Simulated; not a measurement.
Born–Oppenheimer molecular dynamics of CH$_{5}$Al (7 atoms, charge 0, multiplicity 1). It starts from a relaxed structure.

Theory: RKS PBE0-D4/STO-3G.

```yaml
ensemble: NVT, Langevin thermostat
time_step: 1 fs
steps_asked: 266
set_temperature: 700 K
friction: 0.005 /fs
seed: 571905
```

Frames 20 fs apart, positions in Å, forces in eV/Å.

Velocities at 10 fs (Å/ps):

```
C 1.24 6.58 -2.47
Al 0.41 0.17 -1.71
H -21.20 -47.39 29.95
H 11.85 1.00 22.28
H -7.72 8.84 -1.74
H 19.27 14.01 0.78
H -16.54 6.89 -0.93
```

```xyz
7
Properties=species:S:1:pos:R:3:forces:R:3 time_fs=10 energy_less_start_eV=0.302 T=344
C -0.412 -0.642 -0.342 -1.44 -0.91 2.17
Al 0.568 0.786 0.430 -0.28 -1.40 -1.12
H -1.047 -1.260 0.372 1.11 0.72 -0.93
H -1.144 -0.156 -0.960 -0.71 0.39 -0.84
H 0.130 -1.316 -0.986 0.44 -0.36 -0.24
H 0.070 1.412 1.640 -0.08 0.72 0.99
H 1.650 1.078 -0.512 0.96 0.83 -0.02
7
Properties=species:S:1:pos:R:3:forces:R:3 time_fs=30 energy_less_start_eV=0.501 T=347
C -0.481 -0.658 -0.346 2.76 -2.25 4.32
Al 0.605 0.770 0.392 0.01 1.54 0.77
H -0.720 -1.512 0.442 0.65 2.25 -1.95
H -1.386 -0.363 -0.743 -2.54 0.93 -1.42
H 0.163 -1.098 -1.088 -0.12 -0.61 -0.90
H 0.388 1.518 1.741 -0.18 -0.99 -0.79
H 1.744 1.497 -0.349 -0.58 -0.87 -0.03
7
Properties=species:S:1:pos:R:3:forces:R:3 time_fs=50 energy_less_start_eV=0.481 T=542
C -0.407 -0.668 -0.355 3.38 -1.91 4.41
Al 0.624 0.750 0.351 0.10 -0.45 0.10
H -0.077 -1.574 0.329 -0.83 1.96 -1.59
H -1.362 -0.442 -0.007 -2.76 -0.03 -0.20
H -0.282 -1.011 -1.328 -0.37 -0.33 -2.44
H 0.456 0.977 1.817 -0.04 0.20 0.12
H 1.614 1.469 -0.455 0.53 0.55 -0.39
7
Properties=species:S:1:pos:R:3:forces:R:3 time_fs=70 energy_less_start_eV=0.355 T=716
C -0.315 -0.791 -0.319 2.90 -1.92 2.12
Al 0.704 0.717 0.335 -0.28 -0.05 -0.54
H 0.288 -1.768 -0.438 -0.83 1.77 0.72
H -1.166 -1.033 0.336 -0.13 0.19 -0.81
H -0.512 -0.555 -1.314 -1.75 0.45 -2.19
H 0.852 0.847 1.831 0.22 0.22 -0.27
H 1.139 1.748 -0.744 -0.12 -0.66 0.97
7
Properties=species:S:1:pos:R:3:forces:R:3 time_fs=90 energy_less_start_eV=0.407 T=680
C -0.217 -0.840 -0.287 2.36 -1.09 1.33
Al 0.778 0.653 0.376 0.63 0.48 0.20
H 0.472 -1.492 -0.851 0.39 0.18 0.39
H -0.528 -1.484 0.576 -0.98 0.63 -1.34
H -0.878 -0.567 -1.084 -1.75 0.15 0.24
H 1.401 0.985 1.735 -0.60 -0.70 -0.31
H 1.147 1.686 -0.616 -0.03 0.35 -0.51
7
Properties=species:S:1:pos:R:3:forces:R:3 time_fs=110 energy_less_start_eV=0.328 T=584
C -0.107 -0.893 -0.226 -0.99 0.18 0.06
Al 0.823 0.633 0.397 0.02 0.11 -1.31
H 0.157 -1.263 -1.198 1.09 -0.56 -0.64
H -0.022 -1.719 0.529 -0.78 0.73 -0.98
H -1.148 -0.578 -0.475 0.22 -0.58 1.22
H 1.210 0.395 1.787 0.50 0.56 0.94
H 1.079 1.815 -0.547 -0.05 -0.44 0.72
7
Properties=species:S:1:pos:R:3:forces:R:3 time_fs=130 energy_less_start_eV=0.369 T=593
C -0.037 -0.931 -0.205 0.07 -0.15 1.61
Al 0.834 0.668 0.442 -0.64 -1.06 2.52
H 0.010 -0.976 -1.258 0.90 -0.28 -1.96
H 0.526 -1.819 0.230 -1.44 0.92 -0.67
H -1.149 -0.992 -0.095 1.03 -0.17 1.09
H 1.162 0.855 1.968 -0.29 -0.40 -1.36
H 1.164 1.791 -0.388 0.37 1.14 -1.22
7
Properties=species:S:1:pos:R:3:forces:R:3 time_fs=150 energy_less_start_eV=0.303 T=633
C 0.109 -0.950 -0.178 -0.45 -0.42 4.02
Al 0.775 0.693 0.538 0.74 0.31 -2.67
H -0.219 -0.896 -1.153 -0.37 0.20 -3.16
H 0.839 -1.790 -0.060 -0.93 0.56 -0.06
H -0.852 -1.164 0.384 1.43 -0.40 -0.35
H 0.924 0.960 1.949 -0.03 0.18 1.38
H 1.303 1.693 -0.520 -0.40 -0.44 0.83
7
Properties=species:S:1:pos:R:3:forces:R:3 time_fs=170 energy_less_start_eV=0.243 T=561
C 0.219 -1.028 -0.013 0.64 0.32 1.64
Al 0.751 0.731 0.611 -1.54 -1.63 2.24
H -0.188 -0.951 -0.979 -0.81 0.03 -1.96
H 1.143 -1.602 -0.129 -0.08 -0.39 0.08
H -0.507 -1.629 0.587 0.84 0.72 -0.19
H 0.459 0.896 2.138 0.50 0.29 -1.22
H 1.263 1.770 -0.274 0.45 0.66 -0.59
7
Properties=species:S:1:pos:R:3:forces:R:3 time_fs=190 energy_less_start_eV=0.346 T=471
C 0.381 -1.036 0.054 -2.85 0.52 0.46
Al 0.668 0.696 0.690 1.83 1.40 -2.47
H -0.267 -1.014 -0.833 0.37 0.01 -0.09
H 1.193 -1.666 -0.142 1.90 -0.94 -0.51
H -0.221 -1.545 0.797 -0.22 -0.56 0.33
H 0.628 1.235 2.013 -0.49 0.17 1.90
H 1.263 1.718 -0.302 -0.54 -0.60 0.37
7
Properties=species:S:1:pos:R:3:forces:R:3 time_fs=210 energy_less_start_eV=0.504 T=323
C 0.355 -1.104 0.136 -2.50 3.09 -2.36
Al 0.683 0.777 0.674 -1.84 -2.35 1.96
H -0.163 -1.131 -0.888 1.08 0.05 1.54
H 1.291 -1.514 0.013 2.94 -1.56 -0.73
H -0.195 -1.807 0.724 -0.65 -0.10 1.21
H 0.322 0.939 2.191 0.64 0.43 -1.27
H 0.995 1.833 -0.303 0.34 0.44 -0.34
7
Properties=species:S:1:pos:R:3:forces:R:3 time_fs=230 energy_less_start_eV=0.500 T=408
C 0.461 -1.010 0.083 -4.65 0.65 -2.65
Al 0.625 0.746 0.589 1.54 2.14 -1.10
H -0.048 -1.151 -0.949 1.55 0.22 1.86
H 1.296 -1.581 0.182 3.36 -2.03 -0.22
H -0.239 -1.445 0.761 -0.89 -0.72 0.81
H 0.356 1.274 1.905 -0.60 0.12 1.38
H 1.288 1.780 -0.303 -0.31 -0.38 -0.07
```

Of the whole run (266 fs, mean temperature of the second half 536 K): The mean temperature of the second half is 23 % below the set value. A run of 0.27 ps of so small a system gives no equilibrium averages. Limits of this set-up: minimal basis.

The run took 2.9 min on 1 thread of Arm Neoverse V1, with other jobs on the host, peak memory 0.074 GiB.
